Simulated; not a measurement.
Input for the program: R-CAM-B3LYP/def2-TZVPPD on PH3 (SMILES P). Files ending in .json are basis or fitting sets from the Basis Set Exchange.

Input:
```yaml
crystal:
  periodic: [false, false, false]
  atoms:
    - {symbol: P, position_ang: [0.26435944, 0.38573767, 2.42694199]}
    - {symbol: H, position_ang: [-0.05296080, -0.23232066, 3.65770065]}
    - {symbol: H, position_ang: [1.64992720, 0.11416788, 2.48950794]}
    - {symbol: H, position_ang: [0.35687992, 1.69531668, 2.95026935]}
basis:
  gaussian:
    orbitals: def2-TZVPPD.json
hamiltonian:
  xc: {name: CAM-B3LYP}
scf: {lower_state_search: off}
```

It printed:

```
WARN dft: RAYON_NUM_THREADS=2 ignored (pool sized by the plan → 2); use --threads N
Functional definition: CAM-B3LYP
these checks for a lower state are left out or cut short: stability, starts, cluster_reference, orbital_swaps, neighbouring_geometries, increment
integrals: 0.02 GiB planned
502 factors; their error is unknown
integrals: 0.05 GiB planned
148 factors; integrals over basis functions are off by at most 2.0e-5 eV
mean field: 0.25 GiB planned
mean field evaluation 1: about -9337.5224 eV, gradient 8.6e0 eV
mean field evaluation 2: about -9337.7153 eV, gradient 5.6e0 eV
mean field evaluation 4: about -9337.7769 eV, gradient 1.8e-1 eV
mean field evaluation 8: about -9337.7835 eV, gradient 3.4e-2 eV
mean field -9337.78347657 eV, -343.1572133871 hartree, gradient 3.3e-6 eV, S^2 0.000000; 0 other end points of the search recorded, 0 dependent functions left out
reference -9337.78357262 eV, -343.1572169166 hartree; 9, 9 occupied and 90, 90 virtual orbitals, 502 factors
Total energy: -9337.78357262 eV, -343.1572169166 hartree
Checks for a lower state left out: stability, starts, cluster_reference, orbital_swaps, neighbouring_geometries, increment
```

Self-consistency was reached.

Cost: around 0.9 core-seconds (rough).
